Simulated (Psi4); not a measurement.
# C3H5F (SMILES C=CCF) at MP3/def2-SVP, part 2 of 2

Psi4 1.11. The steps go on from the part before.

## 3. The triplet at the same level

c3h5f.json reads:

```json
{
  "schema_name": "qcschema_input",
  "schema_version": 1,
  "molecule": {
    "schema_name": "qcschema_molecule",
    "schema_version": 2,
    "symbols": ["C", "C", "C", "F", "H", "H", "H", "H", "H"],
    "geometry": [-1.0922617, 2.12121757, -1.14895348, 0.66612846, 0.40704701, -0.66782921, 0.37889009, -1.61155844, 1.26328191, 0.8135271, -3.96502335, 0.19331898, -0.79840929, 3.60786512, -2.52599691, -2.89449351, 2.1051549, -0.1683746, 2.45626602, 0.43595982, -1.67524221, 1.75706735, -1.38101185, 2.79150343, -1.52463104, -1.61061358, 2.06868319],
    "molecular_charge": 0,
    "molecular_multiplicity": 3,
    "fix_symmetry": "c1",
    "fix_com": true,
    "fix_orientation": true
  },
  "driver": "energy",
  "model": {
    "method": "mp3",
    "basis": "def2-SVP"
  },
  "keywords": {
    "reference": "uhf",
    "puream": true,
    "e_convergence": 1e-09,
    "d_convergence": 1e-08,
    "scf_type": "pk",
    "num_frozen_docc": 4,
    "maxiter": 200,
    "mp_type": "conv"
  }
}
```

Command:

```
$ psi4 --qcschema c3h5f.json -n 1 --memory 1600MB
```

stdout:

```text
Psi4 1.11 release

   => Loading Basis Set <=

    Name: DEF2-SVP
    Role: ORBITAL
    Keyword: BASIS

         ---------------------------------------------------------
                                   SCF
                              UHF Reference
                        1 Threads,   1525 MiB Core
         ---------------------------------------------------------

  ==> Geometry <==

    Molecular point group: c1
    Full point group: C1

    Geometry (in Bohr), charge = 0, multiplicity = 3:

       Center              X                  Y                   Z               Mass
    ------------   -----------------  -----------------  -----------------  -----------------
         C           -1.092261700000     2.121217570000    -1.148953480000    12.000000000000
         C            0.666128460000     0.407047010000    -0.667829210000    12.000000000000
         C            0.378890090000    -1.611558440000     1.263281910000    12.000000000000
         F            0.813527100000    -3.965023350000     0.193318980000    18.998403162730
         H           -0.798409290000     3.607865120000    -2.525996910000     1.007825032230
         H           -2.894493510000     2.105154900000    -0.168374600000     1.007825032230
         H            2.456266020000     0.435959820000    -1.675242210000     1.007825032230
         H            1.757067350000    -1.381011850000     2.791503430000     1.007825032230
         H           -1.524631040000    -1.610613580000     2.068683190000     1.007825032230

  Running in c1 symmetry.

  Rotational constants: A =      0.86944  B =      0.12485  C =      0.12064 [cm^-1]
  Rotational constants: A =  26065.01917  B =   3742.88043  C =   3616.72995 [MHz]
  Nuclear repulsion =  114.580608380919884

  Charge       = 0
  Multiplicity = 3
  Electrons    = 32
  Nalpha       = 17
  Nbeta        = 15

  ==> Algorithm <==

  SCF Algorithm Type is PK.
  DIIS enabled.
  MOM disabled.
  Fractional occupation disabled.
  Guess Type is SAD.
  Energy threshold   = 1.00e-09
  Density threshold  = 1.00e-08
  Integral threshold = 1.00e-12

  ==> Primary Basis <==

  Basis Set: DEF2-SVP
    Blend: DEF2-SVP
    Number of shells: 39
    Number of basis functions: 81
    Number of Cartesian functions: 85
    Spherical Harmonics?: true
    Max angular momentum: 2

  ==> Integral Setup <==

  Using in-core PK algorithm.
   Calculation information:
      Number of atoms:                   9
      Number of AO shells:              39
      Number of primitives:             73
      Number of atomic orbitals:        85
      Number of basis functions:        81

      Integral cutoff                 1.00e-12
      Number of threads:                 1

  Performing in-core PK
  Using 11032362 doubles for integral storage.
  We computed 290642 shell quartets total.
  Whereas there are 304590 unique shell quartets.

  ==> DiskJK: Disk-Based J/K Matrices <==

    J tasked:                  Yes
    K tasked:                  Yes
    wK tasked:                  No
    Memory [MiB]:             1144
    Schwarz Cutoff:          1E-12

  Minimum eigenvalue in the overlap matrix is 2.4449559034E-03.
  Reciprocal condition number of the overlap matrix is 4.4044130259E-04.
    Using symmetric orthogonalization.

  ==> Pre-Iterations <==

  SCF Guess: Superposition of Atomic Densities via on-the-fly atomic UHF (no occupation information).

   -------------------------
    Irrep   Nso     Nmo
   -------------------------
     A         81      81
   -------------------------
    Total      81      81
   -------------------------

  ==> Iterations <==

                        Total Energy        Delta E     RMS |[F,P]|

   @UHF iter SAD:  -214.98354374269590   -2.14984e+02   0.00000e+00
   @UHF iter   1:  -215.42255591236545   -4.39012e-01   5.22727e-03 ADIIS/DIIS
   @UHF iter   2:  -215.56461663591872   -1.42061e-01   3.04723e-03 ADIIS/DIIS
   @UHF iter   3:  -215.60836385219801   -4.37472e-02   9.59730e-04 ADIIS/DIIS
   @UHF iter   4:  -215.62279964084019   -1.44358e-02   3.95218e-04 ADIIS/DIIS
   @UHF iter   5:  -215.62526823959485   -2.46860e-03   1.86621e-04 ADIIS/DIIS
   @UHF iter   6:  -215.62569609553174   -4.27856e-04   9.25717e-05 DIIS
   @UHF iter   7:  -215.62581878581273   -1.22690e-04   4.08288e-05 DIIS
   @UHF iter   8:  -215.62584476708867   -2.59813e-05   1.68488e-05 DIIS
   @UHF iter   9:  -215.62584899633762   -4.22925e-06   5.84543e-06 DIIS
   @UHF iter  10:  -215.62584962401061   -6.27673e-07   2.16316e-06 DIIS
   @UHF iter  11:  -215.62584969808250   -7.40719e-08   8.91493e-07 DIIS
   @UHF iter  12:  -215.62584970975814   -1.16756e-08   3.15526e-07 DIIS
   @UHF iter  13:  -215.62584971115393   -1.39579e-09   1.01019e-07 DIIS
   @UHF iter  14:  -215.62584971128618   -1.32246e-10   3.49800e-08 DIIS
   @UHF iter  15:  -215.62584971130346   -1.72804e-11   1.26655e-08 DIIS
   @UHF iter  16:  -215.62584971130553   -2.07478e-12   4.94978e-09 DIIS
  Energy and wave function converged.

  ==> Post-Iterations <==

   @Spin Contamination Metric:   1.947396198E-02
   @S^2 Expected:                2.000000000E+00
   @S^2 Observed:                2.019473962E+00
   @S   Expected:                1.000000000E+00
   @S   Observed:                1.000000000E+00

    Orbital Energies [Eh]
    ---------------------

    Alpha Occupied:

       1A    -26.256437     2A    -11.312014     3A    -11.238595
       4A    -11.235768     5A     -1.554664     6A     -1.118723
       7A     -0.946265     8A     -0.806435     9A     -0.708485
      10A     -0.694821    11A     -0.674368    12A     -0.626815
      13A     -0.576070    14A     -0.551894    15A     -0.508533
      16A     -0.500256    17A     -0.253340

    Alpha Virtual:

      18A      0.190659    19A      0.204337    20A      0.220742
      21A      0.263260    22A      0.277489    23A      0.325876
      24A      0.411205    25A      0.495841    26A      0.548636
      27A      0.601338    28A      0.609314    29A      0.655178
      30A      0.693606    31A      0.729939    32A      0.754360
      33A      0.832046    34A      0.844998    35A      0.868809
      36A      0.879917    37A      0.889436    38A      0.899413
      39A      0.938042    40A      1.009848    41A      1.088022
      42A      1.312415    43A      1.362047    44A      1.425697
      45A      1.465604    46A      1.475999    47A      1.591861
      48A      1.669427    49A      1.711192    50A      1.872155
      51A      1.885483    52A      1.916859    53A      1.977336
      54A      1.997607    55A      2.028046    56A      2.063158
      57A      2.085806    58A      2.132898    59A      2.174162
      60A      2.191504    61A      2.210969    62A      2.276185
      63A      2.392506    64A      2.474990    65A      2.517322
      66A      2.575487    67A      2.680416    68A      2.728316
      69A      2.811882    70A      2.872613    71A      3.057541
      72A      3.120623    73A      3.148103    74A      3.267416
      75A      3.385655    76A      3.518013    77A      3.529018
      78A      3.650924    79A      3.770056    80A      3.798457
      81A      4.196095

    Beta Occupied:

       1A    -26.253930     2A    -11.315581     3A    -11.214481
       4A    -11.211239     5A     -1.547497     6A     -1.030787
       7A     -0.909945     8A     -0.754308     9A     -0.697376
      10A     -0.673121    11A     -0.661787    12A     -0.608361
      13A     -0.561017    14A     -0.515289    15A     -0.492747

    Beta Virtual:

      16A      0.032619    17A      0.196870    18A      0.210779
      19A      0.227540    20A      0.255931    21A      0.274496
      22A      0.283921    23A      0.351590    24A      0.434736
      25A      0.514261    26A      0.583176    27A      0.608352
      28A      0.636827    29A      0.716397    30A      0.752352
      31A      0.791550    32A      0.835895    33A      0.866403
      34A      0.875942    35A      0.885715    36A      0.903981
      37A      0.914093    38A      0.919907    39A      0.953475
      40A      1.018004    41A      1.119827    42A      1.319728
      43A      1.389857    44A      1.480501    45A      1.481912
      46A      1.540010    47A      1.596682    48A      1.671630
      49A      1.731042    50A      1.877309    51A      1.900129
      52A      1.932637    53A      1.986482    54A      2.007526
      55A      2.051877    56A      2.098427    57A      2.111523
      58A      2.159367    59A      2.181432    60A      2.194576
      61A      2.247771    62A      2.304222    63A      2.421832
      64A      2.496959    65A      2.537557    66A      2.594491
      67A      2.723006    68A      2.744668    69A      2.864256
      70A      2.892874    71A      3.064520    72A      3.136413
      73A      3.156168    74A      3.276734    75A      3.396330
      76A      3.520060    77A      3.530988    78A      3.662399
      79A      3.774035    80A      3.803323    81A      4.199736

    Final Occupation by Irrep:
              A
    DOCC [    15 ]
    SOCC [     2 ]
    NA   [    17 ]
    NB   [    15 ]

  @UHF Final Energy:  -215.62584971130553

   => Energetics <=

    Nuclear Repulsion Energy =            114.5806083809198839
    One-Electron Energy =                -522.4019679212836991
    Two-Electron Energy =                 192.1955098290582669
    Total Energy =                       -215.6258497113055341

  UHF NO Occupations:
  HONO-2 :   15  A 1.9958707
  HONO-1 :   16  A 1.0000000
  HONO-0 :   17  A 1.0000000
  LUNO+0 :   18  A 0.0041293
  LUNO+1 :   19  A 0.0030812
  LUNO+2 :   20  A 0.0009217
  LUNO+3 :   21  A 0.0007345

Computation Completed

Properties will be evaluated at   0.000000,   0.000000,   0.000000 [a0]

Properties computed using the SCF density matrix

 Multipole Moments:

 ------------------------------------------------------------------------------------
     Multipole            Electronic (a.u.)      Nuclear  (a.u.)        Total (a.u.)
 ------------------------------------------------------------------------------------

 L = 1.  Multiply by 2.5417464519 to convert [e a0] to [Debye]
 Dipole X            :         -6.1456403            6.0340845           -0.1115558
 Dipole Y            :         27.8301182          -27.0276189            0.8024993
 Dipole Z            :          1.3705736           -1.0905610            0.2800127
 Magnitude           :                                                    0.8572380

 ------------------------------------------------------------------------------------

	total time  =          1 seconds =       0.02 minutes
 MINTS: Wrapper to libmints.

   Calculation information:
      Number of threads:                 1
      Number of atoms:                   9
      Number of AO shells:              39
      Number of SO shells:              39
      Number of primitives:             73
      Number of atomic orbitals:        85
      Number of basis functions:        81

      Number of irreps:                  1
      Integral cutoff                 1.00e-12
      Number of functions per irrep: [  81 ]

 OEINTS: Overlap, kinetic, potential, dipole, and quadrupole integrals
         stored in file 35.

      Computing two-electron integrals...done
      Computed 5173089 non-zero two-electron integrals.
        Stored in file 33.

  Module OCC Options:
  ----------------------------------------------------------------------------
  ACTIVE                        => (empty)
  BASIS_RELATIVISTIC            => (empty)
  BENCH                         => (empty)
  CACHELEVEL                    => (empty)
  CCL_ENERGY                    => (empty)
  CC_MAXITER                    => (empty)
  CC_TYPE                       => (empty)
  CEPA_OS_SCALE                 => (empty)
  CEPA_SOS_SCALE                => (empty)
  CEPA_SS_SCALE                 => (empty)
  CEPA_TYPE                     => (empty)
  CI_TYPE                       => (empty)
  CUBEPROP_BASIS_FUNCTIONS      => (empty)
  CUBEPROP_FILEPATH             => (empty)
  CUBEPROP_ISOCONTOUR_THRESHOLD => (empty)
  CUBEPROP_ORBITALS             => (empty)
  CUBEPROP_TASKS                => (empty)
  CUBIC_BASIS_TOLERANCE         => (empty)
  CUBIC_BLOCK_MAX_POINTS        => (empty)
  CUBIC_GRID_OVERAGE            => (empty)
  CUBIC_GRID_SPACING            => (empty)
  CUTOFF                        => (empty)
  DDX                           => (empty)
  DEBUG                         => (empty)
  DERTYPE                       => (empty)
  DF_BASIS_CC                   => (empty)
  DIE_IF_NOT_CONVERGED          => (empty)
  DIIS_MAX_VECS                 => (empty)
  DIIS_MIN_VECS                 => (empty)
  DKH_ORDER                     => (empty)
  DOCC                          => (empty)
  DO_DIIS                       => (empty)
  DO_LEVEL_SHIFT                => (empty)
  DO_SCS                        => (empty)
  DO_SOS                        => (empty)
  E3_SCALE                      => (empty)
  EA_POLES                      => (empty)
  EKT_EA                        => (empty)
  EKT_IP                        => (empty)
  EP_EA_POLES                   => (empty)
  EP_IP_POLES                   => (empty)
  EP_MAXITER                    => (empty)
  EXTERNAL_POTENTIAL_SYMMETRY   => (empty)
  E_CONVERGENCE                 => 1e-09           !
  FREEZE_CORE                   => (empty)
  FREEZE_CORE_POLICY            => (empty)
  FROZEN_DOCC                   => (empty)
  FROZEN_UOCC                   => (empty)
  INTEGRAL_PACKAGE              => (empty)
  IP_POLES                      => (empty)
  LEVEL_SHIFT                   => (empty)
  LITERAL_CFOUR                 => (empty)
  LS_THC_BASIS_TOLERANCE        => (empty)
  LS_THC_DF                     => (empty)
  LS_THC_PRUNING_SCHEME         => (empty)
  LS_THC_RADIAL_POINTS          => (empty)
  LS_THC_SPHERICAL_POINTS       => (empty)
  LS_THC_S_EPSILON              => (empty)
  LS_THC_WEIGHTS_TOLERANCE      => (empty)
  MAT_NUM_COLUMN_PRINT          => (empty)
  MAX_MOGRAD_CONVERGENCE        => (empty)
  MAX_RADIAL_MOMENT             => (empty)
  MBIS_D_CONVERGENCE            => (empty)
  MBIS_MAXITER                  => (empty)
  MBIS_PRUNING_SCHEME           => (empty)
  MBIS_RADIAL_POINTS            => (empty)
  MBIS_SPHERICAL_POINTS         => (empty)
  MOGRAD_DAMPING                => (empty)
  MOLDEN_WITH_VIRTUAL           => (empty)
  MO_MAXITER                    => (empty)
  MO_READ                       => (empty)
  MO_STEP_MAX                   => (empty)
  MO_WRITE                      => (empty)
  MP2_OS_SCALE                  => (empty)
  MP2_SOS_SCALE                 => (empty)
  MP2_SOS_SCALE2                => (empty)
  MP2_SS_SCALE                  => (empty)
  MP2_TYPE                      => (empty)
  MP_TYPE                       => CONV            !
  NAT_ORBS                      => (empty)
  NUM_FROZEN_DOCC               => 4               !
  NUM_FROZEN_UOCC               => (empty)
  NUM_GPUS                      => (empty)
  OCC_ORBS_PRINT                => (empty)
  OEPROP                        => (empty)
  OPT_METHOD                    => (empty)
  ORBITAL_OPTIMIZER_PACKAGE     => (empty)
  ORB_OPT                       => FALSE           !
  ORB_RESP_SOLVER               => (empty)
  ORTH_TYPE                     => (empty)
  OS_SCALE                      => (empty)
  PARENT_SYMMETRY               => (empty)
  PCG_BETA_TYPE                 => (empty)
  PCG_CONVERGENCE               => (empty)
  PCG_MAXITER                   => (empty)
  PCM                           => (empty)
  PE                            => (empty)
  PRINT                         => (empty)
  PRINT_NOONS                   => (empty)
  PROPERTIES                    => (empty)
  PROPERTIES_ORIGIN             => (empty)
  PUREAM                        => TRUE            !
  QC_MODULE                     => (empty)
  RAS1                          => (empty)
  RAS2                          => (empty)
  RAS3                          => (empty)
  RAS4                          => (empty)
  RELATIVISTIC                  => (empty)
  RELAXED                       => (empty)
  REMP_A                        => (empty)
  RESTRICTED_DOCC               => (empty)
  RESTRICTED_UOCC               => (empty)
  RMS_MOGRAD_CONVERGENCE        => (empty)
  R_CONVERGENCE                 => (empty)
  SCF_TYPE                      => PK              !
  SCREENING                     => (empty)
  SCS_TYPE                      => (empty)
  SOCC                          => (empty)
  SOS_TYPE                      => (empty)
  SPIN_SCALE_TYPE               => NONE            !
  SS_SCALE                      => (empty)
  SYMMETRIZE                    => (empty)
  TPDM_ABCD_TYPE                => (empty)
  WFN                           => (empty)
  WFN_TYPE                      => OMP3            !
  WRITER_FILE_LABEL             => (empty)
  ZORA_BASIS_TOLERANCE          => (empty)
  ZORA_NR_DEBUG                 => (empty)
  ZORA_PRUNING_SCHEME           => (empty)
  ZORA_RADIAL_POINTS            => (empty)
  ZORA_SPHERICAL_POINTS         => (empty)

 ==============================================================================
 ==============================================================================
 ==============================================================================

                             MP3

 ==============================================================================
 ==============================================================================
 ==============================================================================

	MO spaces per irreps...

	IRREP   FC   AOCC  BOCC  AVIR    BVIR  FV
	==========================================
	   A     4    13    11    64     66     0
	==========================================

	Computing MP2 energy using SCF MOs (Canonical MP2)...
	==============================================================================
	Nuclear Repulsion Energy (a.u.)    :   114.58060838091988
	SCF Energy (a.u.)                  :  -215.62584971130553
	REF Energy (a.u.)                  :  -215.62584971130553
	Alpha-Alpha Contribution (a.u.)    :    -0.07841469794325
	Alpha-Beta Contribution (a.u.)     :    -0.41060622489114
	Beta-Beta Contribution (a.u.)      :    -0.05452458496417
	Scaled_SS Correlation Energy (a.u.):    -0.04431309430247
	Scaled_OS Correlation Energy (a.u.):    -0.49272746986937
	SCS-MP2 Total Energy (a.u.)        :  -216.16289027547739
	SOS-MP2 Total Energy (a.u.)        :  -216.15963780366403
	SCSN-MP2 Total Energy (a.u.)       :  -215.85982284922258
	SCS-MP2-VDW Total Energy (a.u.)    :  -216.21789532061987
	SOS-PI-MP2 Total Energy (a.u.)     :  -216.20069842615314
	MP2 Correlation Energy (a.u.)      :    -0.54354550779856
	MP2 Total Energy (a.u.)            :  -216.16939521910410
	==============================================================================

	Computing MP3 energy using SCF MOs (Canonical MP3)...
	==============================================================================
	Nuclear Repulsion Energy (a.u.)    :   114.58060838091988
	SCF Energy (a.u.)                  :  -215.62584971130553
	REF Energy (a.u.)                  :  -215.62584971130553
	Alpha-Alpha Contribution (a.u.)    :    -0.07670031324813
	Alpha-Beta Contribution (a.u.)     :    -0.45267134465662
	Beta-Beta Contribution (a.u.)      :    -0.05173155652483
	MP2.5 Correlation Energy (a.u.)    :    -0.56232436111408
	MP2.5 Total Energy (a.u.)          :  -216.18817407241960
	SCS-MP3 Total Energy (a.u.)        :  -216.17227970213514
	3rd Order Energy (a.u.)            :    -0.03755770663102
	MP3 Correlation Energy (a.u.)      :    -0.58110321442959
	MP3 Total Energy (a.u.)            :  -216.20695292573512
	==============================================================================

	total time  =          6 seconds =       0.10 minutes

    Psi4 run time: 0:00:08.64
```

The result, in JSON:

```text
{
 "driver": "energy",
 "model": {
  "method": "mp3",
  "basis": "def2-SVP"
 },
 "success": true,
 "return_result": -216.20695292573512,
 "properties": {
  "calcinfo_nbasis": 81,
  "calcinfo_nmo": 81,
  "calcinfo_nalpha": 17,
  "calcinfo_nbeta": 15,
  "calcinfo_natom": 9,
  "nuclear_repulsion_energy": 114.58060838091988,
  "return_energy": -216.20695292573512,
  "scf_one_electron_energy": -522.4019679212837,
  "scf_two_electron_energy": 192.19550982905827,
  "scf_dipole_moment": [-0.11155578109452602, 0.80249933507449, 0.28001267268938435],
  "scf_total_energy": -215.62584971130553,
  "scf_iterations": 16,
  "mp2_same_spin_correlation_energy": -0.1329392829074187,
  "mp2_opposite_spin_correlation_energy": -0.4106062248911388,
  "mp2_singles_energy": 0.0,
  "mp2_doubles_energy": -0.5435455077985575,
  "mp2_correlation_energy": -0.5435455077985694,
  "mp2_total_energy": -216.1693952191041
 }
}
```

Wall time 9.9 s (1 thread of Intel Xeon Platinum 8488C (Sapphire Rapids), shared host); peak memory 0.52 GiB.

## 4. Outcome

What follows sums up all 2 parts.

At MP3/def2-SVP, 4 core orbitals frozen:

| quantity | value |
| --- | --- |
| singlet: total energy | -216.37493 Eh |
| singlet: HOMO energy (Hartree–Fock orbitals) | -10.55 eV |
| singlet: LUMO energy (Hartree–Fock orbitals) | 4.10 eV |
| singlet: HOMO–LUMO gap (Hartree–Fock orbitals) | 14.66 eV |
| singlet: correlation energy (4 core orbitals frozen) | -619.8 mEh |
| triplet: total energy | -216.20695 Eh |
| triplet: HOMO energy (Hartree–Fock orbitals) (highest over α and β) | -6.89 eV |
| triplet: LUMO energy (Hartree–Fock orbitals) (lowest over α and β) | 0.89 eV |
| triplet: correlation energy (4 core orbitals frozen) | -581.1 mEh |
| triplet: ⟨S²⟩ of the reference determinant | 2.019 |
| vertical energy of the triplet above the singlet | 4.571 eV |

**Reading.** At this shape the triplet lies 4.57 eV (105 kcal/mol) above the singlet.
